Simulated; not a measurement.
One start relaxed at several levels (unnamed code in def2-TZVP; correlated levels with the program's default frozen cores; PBE unrestricted, r2SCAN unrestricted, B3LYP (VWN5) unrestricted, PBE0 unrestricted, CCSD(T) unrestricted): AlH, multiplicity 1.

```xyz
2

Al     0.4625     0.1301    -0.6569
H     -0.4625    -0.1301     0.6569
```
Charge 0, spin multiplicity 1.

CCSD(T) started from a stationary point reached with PBE0/def2-TZVP. Bonds are judged by distance (1.2 times the sum of covalent radii, 1.32 for bridging hydrogen, 1.5 where pieces are held stiffly; atoms across a flat four-ring of two O, N, S or halogen bridges, and doubly bridged s-block atoms, are not joined).

```csv
level,first stationary point,lowering from it (kcal/mol),final structure,point group,Al–H bonds (Å),lowest mode (cm⁻¹),"rough cost (core-s, shared machine)"
PBE,minimum,0.0,same bonds,C∞v,1.680,1589,6
r2SCAN,minimum,0.0,same bonds,C∞v,1.662,1645,10
B3LYP (VWN5),minimum,0.0,same bonds,C∞v,1.662,1639,7
PBE0,minimum,0.0,same bonds,C∞v,1.665,1649,6
CCSD(T),minimum,0.0,same bonds,C∞v,?,?,20 (from a pre-relaxed start)
```

Q: Estimate the withheld CCSD(T) entries.

A: 
- CCSD(T), Al–H bonds (Å): 1.649
- CCSD(T), lowest mode (cm⁻¹): 1702

No other multiplicity that converged ends lower.
PBE, r2SCAN, B3LYP (VWN5), PBE0: At the end point <S²> = 0.00.
CCSD(T): <S²> of the reference determinant is 0.16 against 0.00 for a pure state.
CCSD(T): The T1 diagnostic is 0.088, a warning sign for a single-reference method.
